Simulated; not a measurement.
Input (r2SCANh/def2-TZVPD):

Input:
```yaml
crystal:
  periodic: [false, false, false]
  atoms:
    - {symbol: N, position_ang: [0.00224146, -0.00382052, 0.11155442]}
    - {symbol: H, position_ang: [-0.00202883, 0.95117179, -0.22808750]}
    - {symbol: H, position_ang: [0.80949996, -0.46442426, -0.29287493]}
    - {symbol: H, position_ang: [-0.82316134, -0.46000387, -0.25991854]}
basis:
  gaussian:
    orbitals: def2-TZVPD
hamiltonian:
  xc: {name: r2SCANh}
output: {forces: true}
```

Output:

```
Functional definition: r2SCANh
integrals: 0.01 GiB planned
332 factors; their error is unknown
mean field: 0.11 GiB planned
mean field evaluation 1: about -1532.7461 eV, gradient 5.7e1 eV
mean field evaluation 2: about -1525.2510 eV, gradient 7.8e1 eV
mean field evaluation 4: about -1538.6562 eV, gradient 5.6e-1 eV
mean field evaluation 8: about -1538.6495 eV, gradient 3.3e-1 eV
mean field -1538.64958059 eV, -56.5443291527 hartree, gradient 1.6e-5 eV, S^2 0.000000; 0 other end points of the search recorded, 0 dependent functions left out
the calculation of the forces begins
reference -1538.64958783 eV, -56.5443294187 hartree; 5, 5 occupied and 59, 59 virtual orbitals, 332 factors
Total energy: -1538.64958783 eV, -56.5443294187 hartree
Atom 0 at     0.002241    -0.003821     0.111554 Å, force     0.000305    -0.000506     0.014878 eV/Å
Atom 1 at    -0.002029     0.951172    -0.228087 Å, force    -0.000487    -0.112950    -0.008825 eV/Å
Atom 2 at     0.809500    -0.464424    -0.292875 Å, force    -0.097911     0.056993    -0.001047 eV/Å
Atom 3 at    -0.823161    -0.460004    -0.259919 Å, force     0.098092     0.056463    -0.005006 eV/Å
Dipole moment:    -0.006243     0.010642    -0.310733 e Å
```
